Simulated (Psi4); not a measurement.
# USCAN/pcseg-0 (sweep point 1) run of SiPH3Cl (SMILES P[SiH]Cl)

What is the vertical electron affinity of SiPH3Cl at USCAN/pcseg-0 (sweep point 1)? The job is set up through a Python script.

Program for the calculation: Psi4 1.11.

## Step 1: The molecule

SiPH3Cl: 6 atoms, total charge 0, spin state doublet. SMILES: `P[SiH]Cl`. The shape is that of a GFN2-xTB optimisation. This is one conformer, not always the lowest.

Bond lengths: P1–Si2 2.239 Å, Si2–Cl3 2.032 Å, P1–H4 1.386 Å, P1–H5 1.384 Å, Si2–H6 1.470 Å. Angles: P1–Si2–Cl3 109.3°, P1–Si2–H6 109.1°, Cl3–Si2–H6 106.1°, Si2–P1–H4 96.3°, Si2–P1–H5 95.0°, H4–P1–H5 92.9°.

## Step 2: A single-point energy at USCAN/pcseg-0 (sweep point 1)

job.py

```python
import psi4

psi4.set_memory(1600000000)
psi4.set_num_threads(1)
psi4.set_output_file('run.log', False)

molecule = psi4.geometry("""
0 2
P     -0.78635283     0.64175099    -2.17197562
Si     0.68581941    -0.24955723     1.69304343
Cl     2.74588544    -3.48769743     1.55052029
H     -2.67362232    -1.17559862    -2.18584621
H     -2.41832032     2.52055450    -1.36455234
H      2.44655282     1.75054780     2.47881045
units au
symmetry c1
""")

options = {'reference': 'uks', 'puream': True, 'scf_type': 'pk', 'dft_radial_points': 99, 'dft_spherical_points': 590, 'maxiter': 150}
psi4.set_options(options)

energy_value, wavefunction = psi4.energy("scan/pcseg-0", molecule=molecule, return_wfn=True)
print(f'scan/pcseg-0 energy: {energy_value:.10f} Eh')
```

The run is started by

```console
python job.py
```

run.log:

```text
[...]
  Running in c1 symmetry.
[...]
  Nuclear repulsion =  183.010125400386983
[...]
  Multiplicity = 2
[...]
  Nalpha       = 25
  Nbeta        = 24
[...]
    Number of basis functions: 45
[...]
   @UKS iter   1: -1091.51476195769965    4.01943e-04   6.44440e-03 DIIS/ADIIS
[...]
   @UKS iter   9: -1091.55723150040853   -7.02198e-09   5.42119e-07 DIIS
[...]
   @S^2 Observed:                7.514530392E-01
[...]
    Orbital Energies [Eh]
    ---------------------
    Alpha Occupied:
       1A   -101.191939     2A    -76.780821     3A    -65.890870
       4A     -9.266911     5A     -7.140899     6A     -7.133004
       7A     -7.131514     8A     -6.426676     9A     -5.213190
      10A     -4.666745    11A     -4.666567    12A     -4.662003
      13A     -3.638649    14A     -3.636986    15A     -3.633795
      16A     -0.814281    17A     -0.671528    18A     -0.511365
      19A     -0.418083    20A     -0.378224    21A     -0.373827
      22A     -0.339728    23A     -0.303365    24A     -0.285084
      25A     -0.205415
    Alpha Virtual:
[...]
  @UKS Final Energy: -1091.55723150040853
   => Energetics <=
    Nuclear Repulsion Energy =            183.0101254003869826
    One-Electron Energy =               -1872.1603302935741340
    Two-Electron Energy =                 671.0617129440327062
    DFT Exchange-Correlation Energy =     -73.4687395512542594
    Empirical Dispersion Energy =           0.0000000000000000
    VV10 Nonlocal Energy =                  0.0000000000000000
    Total Energy =                      -1091.5572315004085340
[...]
 Multipole Moments:
 ------------------------------------------------------------------------------------
     Multipole            Electronic (a.u.)      Nuclear  (a.u.)        Total (a.u.)
 ------------------------------------------------------------------------------------
 L = 1.  Multiply by 2.5417464519 to convert [e a0] to [Debye]
 Dipole X            :          1.8855276           -2.7324996           -0.8469719
 Dipole Y            :         -2.8390590            3.4874070            0.6483480
 Dipole Z            :          0.5820162           -0.3868542            0.1951620
 Magnitude           :                                                    1.0843453
[...]
```

Standard output:

```text
scan/pcseg-0 energy: -1091.5572315004 Eh
```

Wall time 14 s (1 thread of Intel Xeon Platinum 8375C at 2.90GHz (Ice Lake), shared host); peak memory 1 GiB.

## Step 3: The singlet anion, same level

run.py

```python
import psi4

psi4.set_memory('1600 MB')
psi4.set_num_threads(1)
psi4.set_output_file('psi4.out', False)

molecule = psi4.geometry("""
-1 1
P     -0.78635283     0.64175099    -2.17197562
Si     0.68581941    -0.24955723     1.69304343
Cl     2.74588544    -3.48769743     1.55052029
H     -2.67362232    -1.17559862    -2.18584621
H     -2.41832032     2.52055450    -1.36455234
H      2.44655282     1.75054780     2.47881045
units au
symmetry c1
""")

options = {'basis': 'pcseg-0', 'puream': True, 'scf_type': 'pk', 'dft_radial_points': 99, 'dft_spherical_points': 590}
psi4.set_options(options)

e_tot, wfn = psi4.energy("scan", molecule=molecule, return_wfn=True)
print(f'scan energy: {e_tot:.10f} Eh')
```

The run is started by

```console
python run.py
```

psi4.out:

```text
[...]
  Running in c1 symmetry.
[...]
  Nuclear repulsion =  183.010125400386983
[...]
  Multiplicity = 1
[...]
  Nalpha       = 25
  Nbeta        = 25
[...]
    Number of basis functions: 45
[...]
   @RKS iter   1: -1091.51672190139789   -1.55800e-03   8.44429e-03 ADIIS/DIIS
[...]
   @RKS iter   8: -1091.59964303955894   -1.71879e-08   8.11007e-07 DIIS
[...]
    Orbital Energies [Eh]
    ---------------------
    Doubly Occupied:
       1A   -100.973705     2A    -76.563746     3A    -65.612753
       4A     -9.049609     5A     -6.923036     6A     -6.915558
       7A     -6.914500     8A     -6.210031     9A     -4.936198
      10A     -4.451414    11A     -4.449395    12A     -4.443392
      13A     -3.362614    14A     -3.358980    15A     -3.351002
      16A     -0.595446    17A     -0.456289    18A     -0.279891
      19A     -0.215703    20A     -0.164406    21A     -0.157501
      22A     -0.119701    23A     -0.098682    24A     -0.068006
      25A      0.068450
[...]
  @RKS Final Energy: -1091.59964303955894
   => Energetics <=
    Nuclear Repulsion Energy =            183.0101254003869826
    One-Electron Energy =               -1883.2914331859547019
    Two-Electron Energy =                 682.4573378575656761
    DFT Exchange-Correlation Energy =     -73.7756731115570688
    Empirical Dispersion Energy =           0.0000000000000000
    VV10 Nonlocal Energy =                  0.0000000000000000
    Total Energy =                      -1091.5996430395589414
[...]
 Multipole Moments:
 ------------------------------------------------------------------------------------
     Multipole            Electronic (a.u.)      Nuclear  (a.u.)        Total (a.u.)
 ------------------------------------------------------------------------------------
 L = 1.  Multiply by 2.5417464519 to convert [e a0] to [Debye]
 Dipole X            :          2.7922186           -2.7324996            0.0597191
 Dipole Y            :         -3.6025338            3.4874070           -0.1151268
 Dipole Z            :         -0.1519451           -0.3868542           -0.5387994
 Magnitude           :                                                    0.5541889
[...]
```

Standard output:

```text
scan energy: -1091.5996430396 Eh
```

It took 9 s on 1 thread of Intel Xeon Platinum 8375C at 2.90GHz (Ice Lake), shared host; peak memory 1 GiB.

## Step 4: What came out

Level: USCAN/pcseg-0 (sweep point 1).

| quantity | value |
| --- | --- |
| doublet SiPH3Cl: total energy | -1091.55723 Eh |
| doublet SiPH3Cl: dipole moment | 2.76 D |
| doublet SiPH3Cl: HOMO energy (highest over α and β) | -5.59 eV |
| doublet SiPH3Cl: LUMO energy (lowest over α and β) | -3.89 eV |
| doublet SiPH3Cl: ⟨S²⟩ | 0.751 |
| singlet anion: total energy | -1091.59964 Eh |
| singlet anion: HOMO energy | 1.86 eV |
| singlet anion: LUMO energy | 5.01 eV |
| singlet anion: HOMO–LUMO gap (to an unbound level, set by the basis) | 3.15 eV |
| vertical electron affinity (to the singlet anion) | 1.154 eV |

In words: At fixed nuclei the extra electron is bound by 1.15 eV (111 kJ/mol). The basis has no diffuse functions, so the error can be as large as this value. The HOMO (singlet anion) lies at positive energy, 1.86 eV, as semi-local functionals often give for anions; only total energies tell whether the electron is bound.
